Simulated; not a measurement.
**1,1-elimination**

Start structure (CH7AlSi, singlet), relaxed at PBE0-D4/def2-TZVP:

```xyz
10
angstrom
Al 0.2165 0.1936 0.7918
Si 0.6610 1.2311 -1.3949
H 0.7871 0.9071 2.0973
C -0.8247 -1.4465 0.9890
H -0.1255 2.4925 -1.5444
H 2.0974 1.6044 -1.5521
H 0.3014 0.3563 -2.5483
H -1.7226 -1.2546 1.5874
H -0.2502 -2.2024 1.5356
H -1.1403 -1.8815 0.0386
```

The step: CH₇AlSi ([CH3][AlH][SiH3]) → CH₃Al ([CH3][Al]) + SiH₄; bonds formed: Si2–H3; bonds broken: Al1–Si2, Al1–H3. Computed with an electronic-structure code (basis: def2-TZVPP and def2-QZVPP); correlated methods freeze the cores. Extrapolation: Hartree–Fock as exp(−7.88 √X), correlation as X^−2.97. Energies below are by CCSD(T) at an estimated basis limit (MP2 extrapolated from triple and quadruple zeta, plus CCSD(T) − MP2 in triple zeta).

Problem. What are the electronic barrier and the energy of the step, from the start structure to the end structure? (An estimate is asked for; the value comes from the calculation.)

Solution. Computed: Barrier 189.2 kJ/mol; step energy 103.8 kJ/mol (uphill); reverse barrier, their difference, 85.4 kJ/mol. Barrier and step energy count from the start structure, the reverse barrier from the end structure.

The saddle point: One imaginary mode of 285i cm⁻¹.
```tsv
pair	start (Å)	saddle (Å)	end (Å)
Si2–H3	3.51	1.73	1.49
Al1–Si2	2.46	2.45	3.36
Al1–H3	1.59	1.84	2.83
```

Zero-point energy (harmonic, PBE0-D4): ZPE is 172.9 kJ/mol at the start and 173.0 kJ/mol at the saddle, so the barrier goes from 189.2 to 189.3 kJ/mol.

T1 diagnostic: at most 0.015. The restricted Hartree–Fock reference is unstable towards an unrestricted one at one or more of these structures.

Losses and insertions of silylenes and their heavier kin drive the gas-phase chemistry of silicon and germanium vapour deposition.

Labels in which every atom is bracketed show which atoms are joined, not bond orders.

For scale, one of the runs: CCSD(T)/def2-TZVPP, 213 basis functions, launched by `dft run in.yaml --threads 2 --pin off --events-out ev --progress --plain --max-ram 4352MiB`. The run took 49 s on 2 CPU threads of an Intel Xeon Platinum 8488C (shared host), with 2.7 GiB of host memory at its peak.
